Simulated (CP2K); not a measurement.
**U-r2SCAN/TZV2P-MOLOPT-SCAN-GTH (core potential) run of HS (SMILES [SH])**

Aim: the energy change on altering one bond length of HS at U-r2SCAN/TZV2P-MOLOPT-SCAN-GTH (core potential), from 2 runs. 

The calculation is run with CP2K 2026.2.

2 further runs of the same task are left out: 1 that didn't finish, 1 set aside as unsound or not needed.

### Step 1. The molecule

HS has 2 atoms, charge 0, and is taken as a doublet. SMILES: `[SH]`. Geometry: relaxed at PBE0-D4/def2-TZVP.

Bond lengths: S1–H2 1.346 Å.

### Step 2. A single-point energy at U-r2SCAN/TZV2P-MOLOPT-SCAN-GTH (core potential)

qs.inp reads:

```
&FORCE_EVAL
    METHOD QUICKSTEP
    &DFT
        BASIS_SET_FILE_NAME BASIS_MOLOPT_UZH
        POTENTIAL_FILE_NAME POTENTIAL_UZH
        MULTIPLICITY 2
        UNRESTRICTED_KOHN_SHAM T
        &QS
            METHOD GPW
            EPS_DEFAULT 1.0E-10
        &END QS
        &MGRID
            CUTOFF 550
            REL_CUTOFF 50
            NGRIDS 4
        &END MGRID
        &POISSON
            PERIODIC NONE
            POISSON_SOLVER MULTIPOLE
        &END POISSON
        &SCF
            SCF_GUESS ATOMIC
            EPS_SCF 1.0E-06
            MAX_SCF 30
            &OT
                MINIMIZER DIIS
                PRECONDITIONER FULL_ALL
            &END OT
            &OUTER_SCF
                EPS_SCF 1.0E-06
                MAX_SCF 8
            &END OUTER_SCF
        &END SCF
        &XC
            &XC_FUNCTIONAL
                &MGGA_X_R2SCAN
                &END MGGA_X_R2SCAN
                &MGGA_C_R2SCAN
                &END MGGA_C_R2SCAN
            &END XC_FUNCTIONAL
        &END XC
        &PRINT
            &MOMENTS
                PERIODIC F
                REFERENCE COM
                MAX_MOMENT 1
            &END MOMENTS
            &MO_CUBES
                NLUMO 1
                NHOMO -1
                WRITE_CUBE F
            &END MO_CUBES
            &HIRSHFELD OFF
            &END HIRSHFELD
        &END PRINT
    &END DFT
    &SUBSYS
        &CELL
            ABC 8.1 7.4 7.6
            PERIODIC NONE
        &END CELL
        &COORD
            S      0.574560    -0.187810     0.295460
            H     -0.574560     0.187810    -0.295460
        &END COORD
        &TOPOLOGY
            &CENTER_COORDINATES
            &END CENTER_COORDINATES
        &END TOPOLOGY
        &KIND S
            BASIS_SET TZV2P-MOLOPT-SCAN-GTH-q6
            POTENTIAL GTH-SCAN-q6
        &END KIND
        &KIND H
            BASIS_SET TZV2P-MOLOPT-SCAN-GTH-q1
            POTENTIAL GTH-SCAN-q1
        &END KIND
    &END SUBSYS
&END FORCE_EVAL

&GLOBAL
    PROJECT_NAME qs
    RUN_TYPE ENERGY
    PRINT_LEVEL MEDIUM
&END GLOBAL
```

Launch:

```bash
$ OMP_NUM_THREADS=1 cp2k.psmp -i qs.inp -o qs.out
```

What it wrote:

```text
CP2K| version string:                                       CP2K version 2026.2
[...]
 GLOBAL| Method name                                                        CP2K
[...]
 GLOBAL| Run type                                                         ENERGY
[...]
 DFT| Spin unrestricted (spin-polarized) Kohn-Sham calculation               UKS
 DFT| Multiplicity                                                             2
[...]
 DFT| Charge                                                                   0
[...]
 FUNCTIONAL| MGGA_X_R2SCAN:
[...]
 FUNCTIONAL| MGGA_C_R2SCAN:
[...]
 QS| Method:                                                                 GPW
[...]
 QS| Density cutoff [a.u.]:                                                275.0
[...]
 QS| Relative density cutoff [a.u.]:                                        25.0
[...]
                             - Atoms:                                          2
[...]
                             - Spherical basis functions:                     43
[...]
 Number of electrons:                                                          4
[...]
     1 OT DIIS     0.15E+00    2.3     0.05002502       -10.6330180798 -1.06E+01
[...]
    28 OT DIIS     0.15E+00    2.5     0.00000050       -10.7532616693 -4.85E-10
  *** SCF run converged in    28 steps ***
[...]
  Overlap energy of the core charge distribution:               0.00000006859009
  Self energy of the core charge distribution:                -26.04194569666061
  Core Hamiltonian energy:                                      5.84917071523088
  Hartree energy:                                              11.99682390253859
  Exchange-correlation energy:                                 -2.55731065896758
  Total energy:                                               -10.75326166926862
[...]
                     Mulliken Population Analysis
 #  Atom  Element  Kind  Atomic population (alpha,beta) Net charge  Spin moment
       1     S        1         3.532318     2.537448    -0.069766     0.994870
       2     H        2         0.467682     0.462552     0.069766     0.005130
 # Total charge and spin        4.000000     3.000000     0.000000     1.000000
[...]
  Dipole moment [Debye]
    X= -0.6969226E+00 Y=  0.2289439E+00 Z= -0.3596167E+00  Total=      0.8169703
[...]
 HOMO - LUMO gap [eV] :    1.448217
 ENERGY| Total FORCE_EVAL ( QS ) energy [hartree]            -10.753261669268625
[...]
```

Run time: 73 s. Hardware: 1 thread of Arm Neoverse V1, shared host; peak memory 0.86 GiB.

### Step 3. The distorted shape

molecule.xyz reads:

```xyz
2

S      1.493893    -0.488318     0.768215
H     -0.574560     0.187810    -0.295460
```

run.inp reads:

```
&GLOBAL
 PROJECT run
 RUN_TYPE ENERGY
 PRINT_LEVEL MEDIUM
&END GLOBAL

&FORCE_EVAL
 METHOD QS
 &DFT
  BASIS_SET_FILE_NAME BASIS_MOLOPT_UZH
  POTENTIAL_FILE_NAME POTENTIAL_UZH
  MULTIPLICITY 2
  SPIN_POLARIZED T
  &QS
   METHOD GPW
   EPS_DEFAULT 1.0E-10
  &END QS
  &MGRID
   CUTOFF 550
   REL_CUTOFF 50
   NGRIDS 4
  &END MGRID
  &POISSON
   PERIODIC NONE
   POISSON_SOLVER MULTIPOLE
  &END POISSON
  &SCF
   SCF_GUESS ATOMIC
   EPS_SCF 1.0E-06
   MAX_SCF 40
   &OT
    MINIMIZER CG
    PRECONDITIONER FULL_ALL
   &END OT
   &OUTER_SCF
    EPS_SCF 1.0E-06
    MAX_SCF 5
   &END OUTER_SCF
  &END SCF
  &XC
   &XC_FUNCTIONAL
    &MGGA_X_R2SCAN
    &END MGGA_X_R2SCAN
    &MGGA_C_R2SCAN
    &END MGGA_C_R2SCAN
   &END XC_FUNCTIONAL
  &END XC
  &PRINT
   &MOMENTS
    PERIODIC F
    REFERENCE COM
    MAX_MOMENT 1
   &END MOMENTS
   &MO_CUBES
    NLUMO 5
    NHOMO -1
    WRITE_CUBE F
   &END MO_CUBES
   &HIRSHFELD OFF
   &END HIRSHFELD
  &END PRINT
 &END DFT
 &SUBSYS
  &CELL
   ABC 9.1 7.7 8.1
   PERIODIC NONE
  &END CELL
  &TOPOLOGY
   COORD_FILE_NAME molecule.xyz
   COORD_FILE_FORMAT XYZ
   &CENTER_COORDINATES
   &END CENTER_COORDINATES
  &END TOPOLOGY
  &KIND S
   BASIS_SET TZV2P-MOLOPT-SCAN-GTH-q6
   POTENTIAL GTH-SCAN-q6
  &END KIND
  &KIND H
   BASIS_SET TZV2P-MOLOPT-SCAN-GTH-q1
   POTENTIAL GTH-SCAN-q1
  &END KIND
 &END SUBSYS
&END FORCE_EVAL
```

Launch:

```bash
$ OMP_NUM_THREADS=1 cp2k.psmp run.inp > run.out
```

What it wrote:

```text
CP2K| version string:                                       CP2K version 2026.2
[...]
 GLOBAL| Method name                                                        CP2K
[...]
 GLOBAL| Run type                                                         ENERGY
[...]
 DFT| Spin unrestricted (spin-polarized) Kohn-Sham calculation               UKS
 DFT| Multiplicity                                                             2
[...]
 DFT| Charge                                                                   0
[...]
 FUNCTIONAL| MGGA_X_R2SCAN:
[...]
 FUNCTIONAL| MGGA_C_R2SCAN:
[...]
 QS| Method:                                                                 GPW
[...]
 QS| Density cutoff [a.u.]:                                                275.0
[...]
 QS| Relative density cutoff [a.u.]:                                        25.0
[...]
                             - Atoms:                                          2
[...]
                             - Spherical basis functions:                     43
[...]
 Number of electrons:                                                          4
[...]
     1 OT CG       0.15E+00    3.0     0.06505236       -10.5147333956 -1.05E+01
[...]
    29 OT CG       0.87E+00    3.5     0.00000060       -10.6342450189 -1.50E-10
  *** SCF run converged in    29 steps ***
[...]
  Overlap energy of the core charge distribution:               0.00000000000000
  Self energy of the core charge distribution:                -26.04194569666061
  Core Hamiltonian energy:                                      5.68580544844253
  Hartree energy:                                              12.18285599632507
  Exchange-correlation energy:                                 -2.46096076699835
  Total energy:                                               -10.63424501889136
[...]
                     Mulliken Population Analysis
 #  Atom  Element  Kind  Atomic population (alpha,beta) Net charge  Spin moment
       1     S        1         3.903521     2.148816    -0.052337     1.754705
       2     H        2         0.096479     0.851184     0.052337    -0.754705
 # Total charge and spin        4.000000     3.000000    -0.000000     1.000000
[...]
  Dipole moment [Debye]
    X= -0.5942307E+00 Y=  0.1943065E+00 Z= -0.3056883E+00  Total=      0.6959242
[...]
 HOMO - LUMO gap [eV] :    1.399006
 ENERGY| Total FORCE_EVAL ( QS ) energy [hartree]            -10.634245018891363
[...]
```

It took 6.1 min on 1 thread of Arm Neoverse V1, shared host; peak memory 1.1 GiB.

### Step 4. Summary of results

Level: U-r2SCAN/TZV2P-MOLOPT-SCAN-GTH (core potential).

| quantity | value |
| --- | --- |
| first shape: total energy | -10.75326 Eh |
| first shape: dipole moment | 0.82 D |
| first shape: HOMO energy (highest over α and β) | -6.33 eV |
| first shape: LUMO energy (lowest over α and β) | -4.88 eV |
| first shape: ⟨S²⟩ | 0.760 |
| distorted shape: total energy | -10.63425 Eh |
| distorted shape: dipole moment | 0.70 D |
| distorted shape: HOMO energy (highest over α and β) | -6.12 eV |
| distorted shape: LUMO energy (lowest over α and β) | -4.72 eV |
| distorted shape: ⟨S²⟩ | 1.339 |
| energy change with the S1–H2 bond stretched from 1.346 to 2.422 Å | 3.239 eV |

What this shows: With the S1–H2 bond stretched from 1.346 to 2.422 Å the energy rises by 3.24 eV (75 kcal/mol). The first shape isn't relaxed at this level, so the change isn't measured from a minimum. ⟨S²⟩ (distorted shape) is 1.34 where a pure doublet has 0.75: the reference is spin-contaminated.
